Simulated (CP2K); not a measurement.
# BH3 (borane) at PM6

What is the vertical electron affinity of BH3 (borane) at PM6? 

The calculation is run with CP2K 2026.2.

2 further runs of the same task are left out: 2 set aside as unsound or not needed.

### 1 Starting point

The species is BH3 (4 atoms), meant as a singlet with charge 0. SMILES: `B`. Geometry: relaxed at PBE0-D4/def2-TZVP.

Bond lengths: B1–H2 1.193 Å, B1–H3 1.193 Å, B1–H4 1.193 Å. Angles: H2–B1–H3 120.0°, H2–B1–H4 120.0°, H3–B1–H4 120.0°.

### 2 The energy at PM6

job.inp

```
&GLOBAL
   PROJECT_NAME job
   RUN_TYPE ENERGY
   PRINT_LEVEL MEDIUM
&END GLOBAL

&FORCE_EVAL
   METHOD Quickstep
   &DFT
      CHARGE 0
      MULTIPLICITY 1
      &QS
         METHOD PM6
         EPS_DEFAULT 1.0E-10
         &SE
            &COULOMB
               CUTOFF [angstrom] 50
               RC_RANGE [angstrom] 0
            &END COULOMB
            &EXCHANGE
               CUTOFF [angstrom] 50
               RC_RANGE [angstrom] 0
            &END EXCHANGE
         &END SE
      &END QS
      &POISSON
         PERIODIC NONE
         POISSON_SOLVER ANALYTIC
      &END POISSON
      &SCF
         SCF_GUESS ATOMIC
         EPS_SCF 1.0E-07
         MAX_SCF 80
         ADDED_MOS 8
         &DIAGONALIZATION
            ALGORITHM STANDARD
         &END DIAGONALIZATION
         &MIXING
            METHOD DIRECT_P_MIXING
            ALPHA 0.4
         &END MIXING
      &END SCF
      &PRINT
         &MOMENTS
            PERIODIC F
            REFERENCE COM
            MAX_MOMENT 1
         &END MOMENTS
         &MO ON
            ENERGIES T
            OCCUPATION_NUMBERS T
            NDIGITS 6
            &EACH
               QS_SCF 0
            &END EACH
            ADD_LAST NUMERIC
         &END MO
         &HIRSHFELD OFF
         &END HIRSHFELD
      &END PRINT
   &END DFT
   &SUBSYS
      &CELL
         ABC [angstrom] 11.6 11.9 11.2
         PERIODIC NONE
      &END CELL
      &COORD
         UNIT bohr
         B      0.0262672    -0.0285349    -0.0096376
         H      1.8560890     0.7213085     1.0748762
         H     -0.5219424    -2.2143811     0.0812582
         H     -1.2555340     1.4076570    -1.1846693
      &END COORD
      &TOPOLOGY
         &CENTER_COORDINATES
         &END CENTER_COORDINATES
      &END TOPOLOGY
   &END SUBSYS
&END FORCE_EVAL
```

Run with:

```console
$ OMP_NUM_THREADS=1 cp2k.psmp -i job.inp > job.out 2>&1
```

Standard output:

```text
CP2K| version string:                                       CP2K version 2026.2
[...]
 GLOBAL| Method name                                                        CP2K
[...]
 GLOBAL| Run type                                                         ENERGY
[...]
 *** WARNING in qs_environment.F:2210 :: More added MOs requested than     ***
 *** available. The full set of unoccupied MOs will be used. Use           ***
 *** 'ADDED_MOS -1' to always use all available MOs and to get rid of this ***
[...]
                             - Atoms:                                          4
[...]
                             - Spherical basis functions:                      7
[...]
 Number of electrons:                                                          6
[...]
     1 P_Mix/Diag. 0.40E+00    0.0     0.77395053        -1.8761208485 -1.88E+00
[...]
    14 DIIS/Diag.  0.31E-07    0.0     0.00000003        -3.4732446491  1.33E-15
  *** SCF run converged in    14 steps ***
  Core-core repulsion energy [eV]:                             98.33341093915169
  Core Hamiltonian energy [eV]:                              -124.75284925273152
  Two-electron integral energy [eV]:                         -136.18471012185188
  Electronic energy [eV]:                                    -192.84520431365743
  Total energy [eV]:                                          -94.51179337450576
  Atomic reference energy [eV]:                                95.94013561927473
  Heat of formation [kcal/mol]:                                32.93835726551676
[...]
 SE_DIPOLE| Moment [Debye]         -0.00008761       0.00006778       0.00012978
 SE_DIPOLE| Derivative [a.u.]       0.00000000       0.00000000       0.00000000
 ENERGY| Total FORCE_EVAL ( QS ) energy [hartree]             -3.473244649104244
[...]
```

Wall time 0.2 s (1 thread of Arm Neoverse V1, shared host).

### 3 The doublet anion at the same level

job.inp

```
&GLOBAL
  PROJECT job
  RUN_TYPE ENERGY
  PRINT_LEVEL MEDIUM
&END GLOBAL
&FORCE_EVAL
  METHOD QS
  &DFT
    CHARGE -1
    MULTIPLICITY 2
    UKS T
    &QS
      METHOD PM6
      EPS_DEFAULT 1.0E-10
      &SE
        &COULOMB
          CUTOFF [angstrom] 50
          RC_RANGE [angstrom] 0
        &END COULOMB
        &EXCHANGE
          CUTOFF [angstrom] 50
          RC_RANGE [angstrom] 0
        &END EXCHANGE
      &END SE
    &END QS
    &POISSON
      PERIODIC NONE
      POISSON_SOLVER ANALYTIC
    &END POISSON
    &SCF
      SCF_GUESS ATOMIC
      EPS_SCF 1.0E-07
      MAX_SCF 80
      ADDED_MOS 8
      &DIAGONALIZATION
        ALGORITHM STANDARD
      &END DIAGONALIZATION
      &MIXING
        METHOD DIRECT_P_MIXING
        ALPHA 0.4
      &END MIXING
    &END SCF
    &PRINT
      &MOMENTS
        PERIODIC F
        REFERENCE COM
        MAX_MOMENT 1
      &END MOMENTS
      &MO ON
        ENERGIES T
        OCCUPATION_NUMBERS T
        NDIGITS 6
        &EACH
          QS_SCF 0
        &END EACH
        ADD_LAST NUMERIC
      &END MO
      &HIRSHFELD OFF
      &END HIRSHFELD
    &END PRINT
  &END DFT
  &SUBSYS
    &CELL
      ABC [angstrom] 11.6 11.9 11.2
      PERIODIC NONE
    &END CELL
    &COORD
      UNIT bohr
      B      0.0262672    -0.0285349    -0.0096376
      H      1.8560890     0.7213085     1.0748762
      H     -0.5219424    -2.2143811     0.0812582
      H     -1.2555340     1.4076570    -1.1846693
    &END COORD
    &TOPOLOGY
      &CENTER_COORDINATES
      &END CENTER_COORDINATES
    &END TOPOLOGY
  &END SUBSYS
&END FORCE_EVAL
```

Run with:

```console
$ OMP_NUM_THREADS=1 cp2k.psmp job.inp > job.out
```

Standard output:

```text
CP2K| version string:                                       CP2K version 2026.2
[...]
 GLOBAL| Method name                                                        CP2K
[...]
 GLOBAL| Run type                                                         ENERGY
[...]
 *** WARNING in qs_environment.F:2191 :: More ADDED_MOs requested for beta ***
 *** spin than available.                                                  ***
 *** WARNING in qs_environment.F:2210 :: More added MOs requested than     ***
 *** available. The full set of unoccupied MOs will be used. Use           ***
 *** 'ADDED_MOS -1' to always use all available MOs and to get rid of this ***
[...]
                             - Atoms:                                          4
[...]
                             - Spherical basis functions:                      7
[...]
 Number of electrons:                                                          4
[...]
     1 P_Mix/Diag. 0.40E+00    0.0     0.39224556        -1.8974529422 -1.90E+00
[...]
    15 DIIS/Diag.  0.82E-07    0.0     0.00000005        -3.4935255063 -7.02E-14
  *** SCF run converged in    15 steps ***
  Core-core repulsion energy [eV]:                             98.33341093915169
  Core Hamiltonian energy [eV]:                              -147.25973984914299
  Two-electron integral energy [eV]:                          -92.27466931159168
  Electronic energy [eV]:                                    -193.39707450493881
  Total energy [eV]:                                          -95.06366356578712
  Atomic reference energy [eV]:                                95.94013561927473
  Heat of formation [kcal/mol]:                                20.21192731416085
[...]
 SE_DIPOLE| Moment [Debye]          0.00018324      -0.00011013      -0.00029912
 SE_DIPOLE| Derivative [a.u.]       0.00000000       0.00000000       0.00000000
 ENERGY| Total FORCE_EVAL ( QS ) energy [hartree]             -3.493525506343645
[...]
```

Run time: 0.22 s. Hardware: 1 thread of Arm Neoverse V1, shared host.

### 4 Summary of results

At PM6:

| quantity | value |
| --- | --- |
| singlet BH3: total energy | -3.47324 Eh |
| singlet BH3: dipole moment | 0.00 D |
| singlet BH3: HOMO energy | -11.70 eV |
| singlet BH3: LUMO energy | -0.30 eV |
| singlet BH3: HOMO–LUMO gap | 11.40 eV |
| singlet BH3: heat of formation | 32.9 kcal/mol |
| doublet anion: total energy | -3.49353 Eh |
| doublet anion: HOMO energy (highest over α and β) | -0.80 eV |
| doublet anion: LUMO energy (lowest over α and β) | 7.20 eV |
| doublet anion: heat of formation | 20.2 kcal/mol |
| vertical electron affinity (to the doublet anion) | 0.552 eV |

In words: At fixed nuclei the extra electron is bound by 0.55 eV (12.7 kcal/mol). A minimal valence basis can't be trusted even for the sign of an electron affinity.
